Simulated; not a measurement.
This script for the interaction energy of a dimer with the counterpoise correction of C₂H₂S, SMILES C1=CS1 with the DFT code, driven from Python holds a mistake.

The script, `c2h2s_dimer.py`:
```python
"""Interaction energy of two C2H2S molecules, with the counterpoise correction."""

import dft

FIRST = [
    ("C", (-0.4496, -0.4664, -0.1111)),
    ("C", (0.3488, 0.5458, 0.0606)),
    ("S", (0.9031, -0.9429, 0.6067)),
    ("H", (-1.3785, -0.7152, -0.4908)),
    ("H", (0.5761, 1.5786, -0.0654)),
]
SECOND = [
    ("C", (-2.7538, 1.06, -0.6507)),
    ("C", (-3.3484, 1.187, 0.4991)),
    ("S", (-2.5093, 2.5307, -0.0596)),
    ("H", (-2.5919, 0.3802, -1.4126)),
    ("H", (-3.9675, 0.7927, 1.2708)),
]

def energy(atoms, ghosts=()):
    molecule = dft.Crystal.molecule()
    for symbol, xyz in atoms:
        molecule = molecule.atom(symbol, xyz)
    calc = (
        molecule
        .basis(gaussian="def2-SVP")
        .correlation("mp2")  # correlation on top of the mean field
    )
    deck = calc.input()
    if ghosts:
        deck = deck.set(dft.key.basis.gaussian.ghost_atoms, [{"symbol": s, "position_ang": list(xyz)} for s, xyz in ghosts])
    return dft.Session.from_dict(deck).plan().execute().report["free_energy_ev"]


def main() -> None:
    # ghost atoms carry the functions of the partner
    both = energy(FIRST + SECOND)
    alone = energy(FIRST) + energy(SECOND)
    ghosted = energy(FIRST, SECOND) + energy(SECOND, FIRST)
    print(f"dimer {both:.6f} eV")
    print(f"interaction, uncorrected   {96.485332 * (both - alone):8.3f} kJ/mol")
    print(f"interaction, counterpoise  {96.485332 * (both - ghosted):8.3f} kJ/mol")
    print(f"basis-set superposition    {96.485332 * (alone - ghosted):8.3f} kJ/mol")


if __name__ == "__main__":
    main()
```

```console
$ python c2h2s_dimer.py
Traceback (most recent call last):
  File "c2h2s_dimer.py", line 47, in <module>
    main()
    ~~~~^^
  File "c2h2s_dimer.py", line 37, in main
    both = energy(FIRST + SECOND)
  File "c2h2s_dimer.py", line 26, in energy
    .basis(gaussian="def2-SVP")
     ^^^^^
AttributeError: 'Crystal' object has no attribute 'basis'
$ echo $?
1
```

What is wrong, and how is it mended?

The fault: settings are called on the crystal, without .calculation(). The change:

`c2h2s_dimer.py`
```python
"""Interaction energy of two C2H2S molecules, with the counterpoise correction."""

import dft

FIRST = [
    ("C", (-0.4496, -0.4664, -0.1111)),
    ("C", (0.3488, 0.5458, 0.0606)),
    ("S", (0.9031, -0.9429, 0.6067)),
    ("H", (-1.3785, -0.7152, -0.4908)),
    ("H", (0.5761, 1.5786, -0.0654)),
]
SECOND = [
    ("C", (-2.7538, 1.06, -0.6507)),
    ("C", (-3.3484, 1.187, 0.4991)),
    ("S", (-2.5093, 2.5307, -0.0596)),
    ("H", (-2.5919, 0.3802, -1.4126)),
    ("H", (-3.9675, 0.7927, 1.2708)),
]

def energy(atoms, ghosts=()):
    molecule = dft.Crystal.molecule()
    for symbol, xyz in atoms:
        molecule = molecule.atom(symbol, xyz)
    calc = (
        molecule.calculation()
        .basis(gaussian="def2-SVP")
        .correlation("mp2")  # correlation on top of the mean field
    )
    deck = calc.input()
    if ghosts:
        deck = deck.set(dft.key.basis.gaussian.ghost_atoms, [{"symbol": s, "position_ang": list(xyz)} for s, xyz in ghosts])
    return dft.Session.from_dict(deck).plan().execute().report["free_energy_ev"]


def main() -> None:
    # ghost atoms carry the functions of the partner
    both = energy(FIRST + SECOND)
    alone = energy(FIRST) + energy(SECOND)
    ghosted = energy(FIRST, SECOND) + energy(SECOND, FIRST)
    print(f"dimer {both:.6f} eV")
    print(f"interaction, uncorrected   {96.485332 * (both - alone):8.3f} kJ/mol")
    print(f"interaction, counterpoise  {96.485332 * (both - ghosted):8.3f} kJ/mol")
    print(f"basis-set superposition    {96.485332 * (alone - ghosted):8.3f} kJ/mol")


if __name__ == "__main__":
    main()
```

With that change:

```console
$ python c2h2s_dimer.py
dimer -25822.236715 eV
interaction, uncorrected      6.246 kJ/mol
interaction, counterpoise    19.453 kJ/mol
basis-set superposition      13.207 kJ/mol
```

Total energies depend on the basis set; only differences at equal settings carry meaning. The dimer is a generated trial pose of unrelaxed monomers, not a minimum, so the figure is no binding energy, and the basis set is small. Hardware and time: 9 s on 1 thread of Arm Neoverse V1, on a shared host, peak memory 0.32 GiB.
